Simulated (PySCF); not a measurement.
Several orderings of computed values.

Species are written as SMILES; each is one conformer at its optimised geometry, gas phase, non-relativistic unless stated; the electronic structure was computed with PySCF and density fitting.

The conformers computed, where there is a choice (atom-mapped SMILES and torsion angles):
- `[CH2:1]=[CH:2]/[CH:3]=[CH:4]/[CH3:5]`: C1–C2–C3–C4 180°
- `[CH2:1]=[CH:2][CH2:3][CH:4]=[CH2:5]`: C1–C2–C3–C4 118°, C2–C3–C4–C5 118°
- `[CH2:1]=[C:2]=[CH:3][CH2:4][CH3:5]`: C2–C3–C4–C5 -117°

(1) Rank by lowest triplet excitation (Tamm–Dancoff), highest first (TDA CAM-B3LYP/aug-cc-pVTZ at PBE0-D3(BJ)/def2-TZVP geometries).
A. `C1CC12CC2`
B. `C/C=C/C=C`
C. `C=C1CCC1`
D. `C1C[C@H]2C[C@@H]12`
E. `C=C=C(C)C`

(2) By how much do the two ends of that ranking differ?

(3) Rank by HOMO–LUMO gap, highest first (CAM-B3LYP/aug-cc-pVTZ at PBE0-D3(BJ)/def2-TZVP geometries).
A. `C1C[C@H]2C[C@@H]12`
B. `C=C/C=C/C`
C. `C=C1CCC1`
D. `C=C=C(C)C`

(4) Rank by smallest rotational constant, highest first (PBE0-D3(BJ)/def2-TZVP).
A. `C=C=C(C)C`
B. `C=C=CCC`
C. `C=C/C=C/C`
D. `C=CCC=C`
E. `C1C[C@H]2C[C@@H]12`

(5) Give the two extremes of that set in cm⁻¹.

(6) Rank by HOMO energy, lowest first (CAM-B3LYP/aug-cc-pVTZ at PBE0-D3(BJ)/def2-TZVP geometries).
A. `C=C1CCC1`
B. `C=C/C=C/C`
C. `C1CC12CC2`
D. `C1C[C@H]2C[C@@H]12`

(7) By how much do the two ends of that ranking differ?

(8) Rank by static isotropic polarisability, highest first (CAM-B3LYP/aug-cc-pVTZ at PBE0-D3(BJ)/def2-TZVP geometries).
A. `C=C/C=C/C`
B. `C=C1CCC1`
C. `C=C=C(C)C`
D. `C1CC12CC2`
E. `C1C[C@H]2C[C@@H]12`

(9) Rank by electronic spatial extent ⟨r²⟩ about the centre of nuclear charge, lowest first (CAM-B3LYP/aug-cc-pVTZ at PBE0-D3(BJ)/def2-TZVP geometries).
A. `C=C=C(C)C`
B. `C=C/C=C/C`
C. `C1CC12CC2`
D. `C1C[C@H]2C[C@@H]12`

Results:

(1) A (7.07 eV), D (6.54 eV), E (4.58 eV), C (4.20 eV), B (3.22 eV).

(2) By 3.85 eV, between `C1CC12CC2` and `C=C/C=C/C`.

(3) A (9.03 eV), C (8.65 eV), D (8.44 eV), B (8.02 eV).

(4) E (4.843 GHz), A (2.671 GHz), D (2.359 GHz), B (2.267 GHz), C (2.052 GHz).

(5) `C=C/C=C/C`: 0.0685 cm⁻¹; `C1C[C@H]2C[C@@H]12`: 0.1615 cm⁻¹.

(6) C (-9.14 eV), D (-8.70 eV), A (-8.34 eV), B (-7.69 eV).

(7) By 1.45 eV, between `C=C/C=C/C` and `C1CC12CC2`.

(8) A (70.8 au), C (67.0 au), B (60.5 au), D (57.6 au), E (55.4 au).

(9) D (349 bohr²), C (396 bohr²), A (507 bohr²), B (614 bohr²).

Wall-clock times with 13 atoms in the input: TDDFT CAM-B3LYP/aug-cc-pVTZ (5 runs), 46 s to 2.6 min each; PBE0-D3(BJ)/def2-TZVP geometry optimisation (5 runs), 92 s to 8.1 min each. They ran on 2 threads of various AMD EPYC and Intel Xeon processors. This isn't a like-for-like benchmark. The hosts were shared with other jobs, which can slow a run.
